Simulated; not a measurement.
Input and output for C₃H₅FO (`C=C(F)OC`).

```yaml
crystal:
  periodic: [false, false, false]
  atoms:
    - {symbol: C, position_ang: [-0.950919, 0.284326, -1.640023]}
    - {symbol: C, position_ang: [-0.342102, -0.293387, -0.613744]}
    - {symbol: F, position_ang: [-0.834490, -1.448229, -0.076404]}
    - {symbol: O, position_ang: [0.860074, 0.064977, -0.070131]}
    - {symbol: C, position_ang: [0.889207, 0.028932, 1.409301]}
    - {symbol: H, position_ang: [-0.538318, 1.207731, -2.038745]}
    - {symbol: H, position_ang: [-1.767157, -0.106781, -2.034539]}
    - {symbol: H, position_ang: [1.910037, 0.442009, 1.612397]}
    - {symbol: H, position_ang: [0.814444, -1.021804, 1.731761]}
    - {symbol: H, position_ang: [0.064832, 0.723001, 1.776163]}
basis:
  gaussian: {orbitals: def2-mTZVP, fitting: {mean_field: def2-universal-jkfit}, point_charges: [{charge: -1.00, position_ang: [4.876, -0.880, -0.961]}]}
hamiltonian: {xc: {name: RPBE}}
output: {forces: true}
```

```sh
$ dft run in.yaml --threads 4 --pin off --events-out ev --progress --plain --max-ram 10444MiB
```

Output, abridged:

```
Functional definition: RPBE
469 factors; integrals over basis functions are off by at most 1.6e0 eV
mean field evaluation 1: about -7946.8766 eV, gradient 7.0e1 eV
mean field evaluation 2: about -7933.9771 eV, gradient 9.2e1 eV
mean field evaluation 4: about -7957.5541 eV, gradient 7.8e0 eV
mean field evaluation 8: about -7957.6794 eV, gradient 8.8e-2 eV
mean field evaluation 16: about -7957.6812 eV, gradient 4.9e-5 eV
mean field -7957.68124910 eV, -292.4393919944 hartree, gradient 4.9e-5 eV, S^2 0.000000; 0 other end points of the search recorded, 0 dependent functions left out
reference -7957.68128848 eV, -292.4393934415 hartree; 20, 20 occupied and 95, 95 virtual orbitals, 469 factors
Total energy: -7957.68128848 eV, -292.4393934415 hartree
Atom 0 at    -0.950919     0.284326    -1.640023 Å, force     3.324894     2.333339     1.367377 eV/Å
Atom 1 at    -0.342102    -0.293387    -0.613744 Å, force     1.649024    -0.092654     0.667532 eV/Å
Atom 2 at    -0.834490    -1.448229    -0.076404 Å, force    -0.409088    -0.405226     0.219348 eV/Å
Atom 3 at     0.860074     0.064977    -0.070131 Å, force    -1.134522    -0.065469    -0.115781 eV/Å
Atom 4 at     0.889207     0.028932     1.409301 Å, force     0.394297     0.887444    -0.811512 eV/Å
Atom 5 at    -0.538318     1.207731    -2.038745 Å, force     0.025178     0.026929    -0.033721 eV/Å
Atom 6 at    -1.767157    -0.106781    -2.034539 Å, force    -3.777146    -1.856011    -1.912541 eV/Å
Atom 7 at     1.910037     0.442009     1.612397 Å, force    -0.727450    -0.314917     0.195447 eV/Å
Atom 8 at     0.814444    -1.021804     1.731761 Å, force    -0.136074     0.306795     0.299678 eV/Å
Atom 9 at     0.064832     0.723001     1.776163 Å, force     0.778895    -0.830855     0.060197 eV/Å
Dipole moment:     0.264640     0.114718     0.260465 e Å
```

Hardware: 4 threads of an Intel Xeon Platinum 8259CL on a shared host. Wall time 0.85 s, peak host memory 0.14 GiB.
